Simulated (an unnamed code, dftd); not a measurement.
Reaction: HO2 (SMILES [O]O, doublet) → HO2- (SMILES [O-]O) (an electron is taken up)
Each species at its own B3LYP-D3(BJ)/def2-TZVP minimum (unnamed code).

Property: adiabatic electron affinity (0 K, harmonic B3LYP-D3(BJ) zero-point energies), positive where energy is released, in eV. Radicals and triplets start from unrestricted determinants; spin-orbit coupling is neglected. Cores are frozen in correlated methods. Rows without X2C or -DK are non-relativistic. CBS(X,Y): correlation extrapolated as X^-3, Hartree-Fock from the larger set. A bracket is a step between two methods taken in the basis named. The functionals are non-relativistic, so their misses hold any scalar relativity. Double hybrids freeze cores in their MP2 part. 'core' is core correlation in cc-pwCVTZ, 'X2C' scalar relativity in cc-pVTZ-DK, both at CCSD(T). def2-TZVPD holds few diffuse functions, which lowers the functionals' binding of the extra electron. The T1 diagnostic of HO2- ([O-]O, singlet) reaches 0.026 in the sets run.

| level | program | adiabatic electron affinity (eV) | difference against the last row |
|---|---|---|---|
| B3LYP-D3(BJ)/def2-TZVPD | unnamed code + dftd3 | 1.02 | -0.07 |
| PBE0-D3(BJ)/def2-TZVPD | unnamed code + dftd3 | 0.72 | -0.37 |
| r2SCANh-D4/def2-TZVPD | unnamed code + dftd4 | 0.72 | -0.37 |
| CAM-B3LYP-D3(BJ)/def2-TZVPD | unnamed code + dftd3 | 0.98 | -0.11 |
| wB97X-V/def2-TZVPD | unnamed code | 0.84 | -0.25 |
| B2GP-PLYP-D3(BJ)/def2-TZVPD | unnamed code + dftd3 | 0.98 | -0.11 |
| MP2/aug-cc-pVDZ | unnamed code | 1.21 | 0.12 |
| MP2/aug-cc-pVTZ | unnamed code | 1.29 | 0.20 |
| MP2/aug-cc-pVQZ | unnamed code | 1.33 | 0.24 |
| CCSD/aug-cc-pVDZ | unnamed code | 0.87 | -0.22 |
| CCSD(T)/aug-cc-pVQZ | unnamed code | 1.06 | -0.03 |
| CCSDT(Q)/aug-cc-pVDZ | unnamed code | 0.98 | -0.11 |
| CCSDT(Q)/aug-cc-pVTZ | unnamed code | 1.04 | -0.05 |
| CCSD(T)/CBS(aug-cc-pVTZ,aug-cc-pVQZ) + [CCSDT(Q) - CCSD(T)]/aug-cc-pVDZ + core + X2C | unnamed code | 1.10 | 0.01 |
| CCSD(T)/CBS(aug-cc-pVTZ,aug-cc-pVQZ) + [CCSDT(Q) - CCSD(T)]/aug-cc-pVTZ + core + X2C | unnamed code | 1.09 | 0.00 |
